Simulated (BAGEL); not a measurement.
# One shape, several levels: SiH2SCl (SMILES S[SiH]Cl)

Aim: a comparison of 3 runs (UHF/3-21G, ROHF/def2-SVPD, UHF/def2-SVPD) of SiH2SCl. 

The calculation is run with BAGEL 1.2.2.

24 further runs of the same task are left out: 2 that didn't finish, 22 set aside as unsound or not needed.

### Step 1. The structure to begin with

The species is SiH2SCl (5 atoms), meant as a doublet with charge 0. As SMILES, `S[SiH]Cl`. The Si2–H5 distance was set to 1.719 Å, away from the relaxed value.

Bond lengths: S1–Si2 2.132 Å, Si2–Cl3 2.053 Å, S1–H4 1.346 Å. Angles: S1–Si2–Cl3 106.0°, Si2–S1–H4 92.6°. A long bond or contact: Si2–H5 1.719 Å.

### Step 2. The energy at UHF/3-21G (density fitting with qzvpp-jkfit) (run 1)

File calc.json:

```json
{ "bagel" : [

{
  "title" : "molecule",
  "basis" : "3-21g",
  "df_basis" : "qzvpp-jkfit",
  "angstrom" : true,
  "geometry" : [
    { "atom" : "S", "xyz" : [   -1.576693,    0.315667,   -0.226228 ] },
    { "atom" : "Si", "xyz" : [    0.546307,    0.256867,   -0.412228 ] },
    { "atom" : "Cl", "xyz" : [    1.236907,    1.997767,    0.429672 ] },
    { "atom" : "H", "xyz" : [   -1.720193,   -0.906033,   -0.771728 ] },
    { "atom" : "H", "xyz" : [    1.214800,   -1.053900,    0.475800 ] }
  ]
},
{
  "title" : "uhf",
  "nopen" : 1
},
{
  "title" : "print",
  "file" : "orbitals.molden",
  "orbitals" : true
}

]}
```

The run is started by

```sh
BAGEL_NUM_THREADS=1 BAGEL calc.json > calc.out
```

Standard output:

```text
* using 1 threads per process

  ===============================================================
  ===============================================================

  *** Geometry ***

  { "atom" : "S", "xyz" : [     -2.979518,      0.596524,     -0.427509 ] },
  { "atom" : "Si", "xyz" : [      1.032371,      0.485408,     -0.778998 ] },
  { "atom" : "Cl", "xyz" : [      2.337415,      3.775232,      0.811962 ] },
  { "atom" : "H", "xyz" : [     -3.250694,     -1.712154,     -1.458355 ] },
  { "atom" : "H", "xyz" : [      2.295639,     -1.991582,      0.899132 ] },

  Number of auxiliary basis functions:      420

  Since a DF basis is specified, we compute 2- and 3-index integrals:
    o Being stored without compression. Storage requirement is 0.006 GB

  Number of basis functions:       43
  Number of electrons      :       49

    * METHOD: MOLECULE                             0.12

  *** Open-shell HF ***

  === Nuclear Repulsion ===
   181.3263042091

      * DIIS with orbital gradients will be used.

  === UHF iteration (3-21g) ===
      0      -1141.34851541          0.02260275           0.05
      1      -1141.40455959          0.00836836           0.05
      2      -1141.41214912          0.00331112           0.05
      3      -1141.41358587          0.00090076           0.05
      4      -1141.41396858          0.00023051           0.05
      5      -1141.41400762          0.00008196           0.05
      6      -1141.41401892          0.00003123           0.05
      7      -1141.41402242          0.00001725           0.05
      8      -1141.41402409          0.00001181           0.05
      9      -1141.41402486          0.00000836           0.05
     10      -1141.41402522          0.00000444           0.06
     11      -1141.41402527          0.00000204           0.05
     12      -1141.41402527          0.00000092           0.05
     13      -1141.41402527          0.00000036           0.05
     14      -1141.41402527          0.00000022           0.05
     15      -1141.41402527          0.00000015           0.05
     16      -1141.41402527          0.00000009           0.05
     17      -1141.41402527          0.00000005           0.05
     18      -1141.41402527          0.00000003           0.05
     19      -1141.41402527          0.00000002           0.05
     20      -1141.41402527          0.00000001           0.05
    * SCF iteration converged.

    * S^2 (UHF) is 0.7577

    * Permanent dipole moment:
           (   -0.132761,     1.190568,     0.738195) a.u.

    * METHOD: UHF                                  1.19

    * METHOD: PRINT                                0.01

  ===============================================================
```

Run time: 1.4 s. Hardware: 1 thread of Arm Neoverse V1, shared host.

### Step 3. A single-point energy at ROHF/def2-SVPD (density fitting with qzvpp-jkfit) (run 2)

File calc.json:

```json
{ "bagel" : [

{
  "title" : "molecule",
  "basis" : "def2-svpd.json",
  "df_basis" : "qzvpp-jkfit",
  "angstrom" : true,
  "geometry" : [
    { "atom" : "S", "xyz" : [      -1.576693,       0.315667,      -0.226228 ] },
    { "atom" : "Si", "xyz" : [       0.546307,       0.256867,      -0.412228 ] },
    { "atom" : "Cl", "xyz" : [       1.236907,       1.997767,       0.429672 ] },
    { "atom" : "H", "xyz" : [      -1.720193,      -0.906033,      -0.771728 ] },
    { "atom" : "H", "xyz" : [       1.214800,      -1.053900,       0.475800 ] }
  ]
},

{
  "title" : "rohf",
  "nopen" : 1
},

{
  "title" : "print",
  "file" : "orbitals.molden",
  "orbitals" : true
}

]}
```

The basis set def2-SVPD is read from a file made from the Basis Set Exchange's data (not shown).

The run is started by

```sh
BAGEL_NUM_THREADS=1 BAGEL calc.json > calc.out
```

Standard output:

```text
* using 1 threads per process

  ===============================================================
  ===============================================================

  *** Geometry ***

  { "atom" : "S", "xyz" : [     -2.979518,      0.596524,     -0.427509 ] },
  { "atom" : "Si", "xyz" : [      1.032371,      0.485408,     -0.778998 ] },
  { "atom" : "Cl", "xyz" : [      2.337415,      3.775232,      0.811962 ] },
  { "atom" : "H", "xyz" : [     -3.250694,     -1.712154,     -1.458355 ] },
  { "atom" : "H", "xyz" : [      2.295639,     -1.991582,      0.899132 ] },

  Number of auxiliary basis functions:      420

  Since a DF basis is specified, we compute 2- and 3-index integrals:
    o Being stored without compression. Storage requirement is 0.030 GB

  Number of basis functions:       94
  Number of electrons      :       49

    * METHOD: MOLECULE                             0.17

  *** Open-shell HF ***

  === Nuclear Repulsion ===
   181.3263042091

      * DIIS with orbital gradients will be used.

  === ROHF iteration (def2-svpd.json) ===
      0      -1146.70079229          0.01945080           0.14
      1      -1146.77918015          0.01032425           0.13
      2      -1146.79705339          0.00476080           0.14
      3      -1146.80215490          0.00136185           0.14
      4      -1146.80333015          0.00043976           0.14
      5      -1146.80362834          0.00017098           0.14
      6      -1146.80369175          0.00003910           0.14
      7      -1146.80371580          0.00001422           0.14
      8      -1146.80371953          0.00000427           0.13
      9      -1146.80372071          0.00000140           0.14
     10      -1146.80372082          0.00000071           0.14
     11      -1146.80372085          0.00000029           0.14
     12      -1146.80372087          0.00000013           0.14
     13      -1146.80372088          0.00000005           0.14
     14      -1146.80372089          0.00000002           0.13
     15      -1146.80372089          0.00000001           0.13
    * SCF iteration converged.

    * S^2 (ROHF) is 0.7500

    * Permanent dipole moment:
           (    0.067454,     0.628742,     0.390122) a.u.

    * METHOD: ROHF                                 2.35

    * METHOD: PRINT                                0.02

  ===============================================================
```

Run time: 2.7 s. Hardware: 1 thread of Arm Neoverse V1, shared host.

### Step 4. A single-point energy at UHF/def2-SVPD (density fitting with qzvpp-jkfit) (run 3)

Edit calc.json of step 3 so:

```diff
@@ -17,3 +17,3 @@
 {
-  "title" : "rohf",
+  "title" : "uhf",
   "nopen" : 1
```

The basis set def2-SVPD is read from a file made from the Basis Set Exchange's data (not shown).

The run is started by

```sh
BAGEL_NUM_THREADS=1 BAGEL calc.json > calc.out
```

Standard output:

```text
* using 1 threads per process

  ===============================================================
  ===============================================================

  *** Geometry ***

  { "atom" : "S", "xyz" : [     -2.979518,      0.596524,     -0.427509 ] },
  { "atom" : "Si", "xyz" : [      1.032371,      0.485408,     -0.778998 ] },
  { "atom" : "Cl", "xyz" : [      2.337415,      3.775232,      0.811962 ] },
  { "atom" : "H", "xyz" : [     -3.250694,     -1.712154,     -1.458355 ] },
  { "atom" : "H", "xyz" : [      2.295639,     -1.991582,      0.899132 ] },

  Number of auxiliary basis functions:      420

  Since a DF basis is specified, we compute 2- and 3-index integrals:
    o Being stored without compression. Storage requirement is 0.030 GB

  Number of basis functions:       94
  Number of electrons      :       49

    * METHOD: MOLECULE                             0.17

  *** Open-shell HF ***

  === Nuclear Repulsion ===
   181.3263042091

      * DIIS with orbital gradients will be used.

  === UHF iteration (def2-svpd.json) ===
      0      -1146.70079229          0.01945080           0.13
      1      -1146.78330442          0.01011431           0.13
      2      -1146.80080569          0.00451958           0.13
      3      -1146.80501468          0.00112038           0.13
      4      -1146.80585786          0.00029609           0.13
      5      -1146.80592072          0.00012518           0.13
      6      -1146.80594197          0.00003918           0.13
      7      -1146.80594633          0.00001808           0.13
      8      -1146.80594811          0.00000798           0.13
      9      -1146.80594860          0.00000443           0.13
     10      -1146.80594877          0.00000265           0.14
     11      -1146.80594883          0.00000131           0.13
     12      -1146.80594884          0.00000072           0.13
     13      -1146.80594884          0.00000034           0.13
     14      -1146.80594884          0.00000018           0.13
     15      -1146.80594884          0.00000010           0.13
     16      -1146.80594884          0.00000005           0.13
     17      -1146.80594884          0.00000003           0.13
     18      -1146.80594884          0.00000002           0.14
     19      -1146.80594884          0.00000001           0.13
     20      -1146.80594884          0.00000001           0.13
    * SCF iteration converged.

    * S^2 (UHF) is 0.7612

    * Permanent dipole moment:
           (    0.075022,     0.628694,     0.382577) a.u.

    * METHOD: UHF                                  2.93

    * METHOD: PRINT                                0.02

  ===============================================================
```

Run time: 3.3 s. Hardware: 1 thread of Arm Neoverse V1, shared host.

### Step 5. The series

| run | level | energy (Eh) | dipole moment (D) | ⟨S²⟩ | wall time |
| --- | --- | --- | --- | --- | --- |
| 1 | UHF/3-21G (density fitting with qzvpp-jkfit) | -1141.414025 | 3.58 | 0.758 | 1.4 s |
| 2 | ROHF/def2-SVPD (density fitting with qzvpp-jkfit) | -1146.803721 | 1.89 | 0.750 | 2.7 s |
| 3 | UHF/def2-SVPD (density fitting with qzvpp-jkfit) | -1146.805949 | 1.88 | 0.761 | 3.3 s |

### Step 6. Outcome

```
            quantity           value
 run 3: total energy  -1146.80595 Eh
run 3: dipole moment          1.88 D
         run 3: ⟨S²⟩           0.761
```

What this shows: The dipole moment (its size) runs from 1.88 D (UHF/def2-SVPD) to 3.58 D (UHF/3-21G). All runs together took 7.4 s, the longest 3.3 s.
